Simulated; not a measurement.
Ideal-gas functions of `C[SiH3]` at 800 K and 1 bar, from a frequency run at PBE0-D4/def2-TZVP.

Molar mass 46.14 g/mol, point group C3v (symmetry number 3), electronic degeneracy 1, moments of inertia 9.013, 46.165, 46.165 u Å². Harmonic wavenumbers (cm⁻¹, unscaled): 198, 514, 514, 707, 880, 880, 936, 952, 952, 1278, 1452, 1452, 2219, 2220, 2220, 3055, 3141, 3141.

Use S(trans) = R[1.5 ln M + 2.5 ln T − 1.1517]; rotational temperatures θ = 24.2544 K / I; S(rot) = R[ln(√π/σ · √(T³/θAθBθC)) + 1.5]; for each mode x = 1.438777 ν̃/T, S = R[x/(eˣ − 1) − ln(1 − e⁻ˣ)] and H = RT x/(eˣ − 1); 1 cm⁻¹ = 0.0119627 kJ/mol; R = 8.31446 J/(mol·K).

By hand: the entropy, in J/(mol·K).

Translation 177.2. Rotation: θ = 2.691, 0.5254, 0.5254 K, giving 92.7. Vibration, mode by mode: 16.94, 9.26, 9.26, 6.86, 5.31, 5.31, 4.90, 4.79, 4.79, 3.01, 2.35, 2.35, 0.78, 0.78, 0.78, 0.22, 0.20, 0.20, in all 78.1. Electronic 0.0. Sum 348.0 J/(mol·K).

By hand: H − E and G − E in kJ/mol, counted from the electronic energy.

Zero-point energy ½ × 26711 × 0.0119627 = 159.8; thermal vibration 36.3; translation, rotation and pV give 4 RT = 26.6. H − E = 222.7 kJ/mol, and G − E = 222.7 − 800 × 348.0/1000 = -55.7 kJ/mol.

Vibration gives 22 % of the entropy.

Wall times of runs on this molecule (8 atoms): PBE0-D4/def2-TZVP relaxation, 2.9 s; PBE0-D4/def2-TZVP vibrational analysis, 18 s. They ran on 4 threads of Arm Neoverse V2. The hosts were shared with other jobs. The program was a development build.
